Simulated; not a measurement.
Job for the program: R-wB97M-V/def2-TZVPPD on CH4 (SMILES C). Files ending in .json are basis or fitting sets from the Basis Set Exchange.

Input:
```yaml
crystal:
  periodic: [false, false, false]
  atoms:
    - {symbol: C, position_ang: [-0.02753316, 0.02287696, 0.12921450]}
    - {symbol: H, position_ang: [-0.98491102, -0.49550397, 0.09257225]}
    - {symbol: H, position_ang: [0.26732431, 0.31149980, -0.87885060]}
    - {symbol: H, position_ang: [-0.11932324, 0.91197809, 0.75091302]}
    - {symbol: H, position_ang: [0.72671233, -0.63828296, 0.55382927]}
basis:
  gaussian:
    orbitals: def2-TZVPPD.json
hamiltonian:
  xc: {name: wB97M-V}
scf: {lower_state_search: off}
```

It printed:

```
WARN dft: RAYON_NUM_THREADS=2 ignored (pool sized by the plan → 2); use --threads N
Functional definition: wB97M-V
these checks for a lower state are left out or cut short: stability, starts, cluster_reference, orbital_swaps, neighbouring_geometries, increment
integrals: 0.02 GiB planned
410 factors; their error is unknown
integrals: 0.05 GiB planned
151 factors; integrals over basis functions are off by at most 1.8e-5 eV
mean field: 0.29 GiB planned
mean field evaluation 1: about -1099.4763 eV, gradient 3.4e1 eV
mean field evaluation 2: about -1100.6560 eV, gradient 2.3e1 eV
mean field evaluation 4: about -1101.8763 eV, gradient 1.1e-1 eV
mean field evaluation 8: about -1101.8668 eV, gradient 4.0e-2 eV
mean field -1101.86681517 eV, -40.4928585852 hartree, gradient 4.9e-6 eV, S^2 0.000000; 0 other end points of the search recorded, 0 dependent functions left out
reference -1101.86684787 eV, -40.4928597869 hartree; 5, 5 occupied and 100, 100 virtual orbitals, 410 factors
Total energy: -1101.86684787 eV, -40.4928597869 hartree
Checks for a lower state left out: stability, starts, cluster_reference, orbital_swaps, neighbouring_geometries, increment
```

The run converged.

Cost: about 0.8 core-seconds (a rough figure).
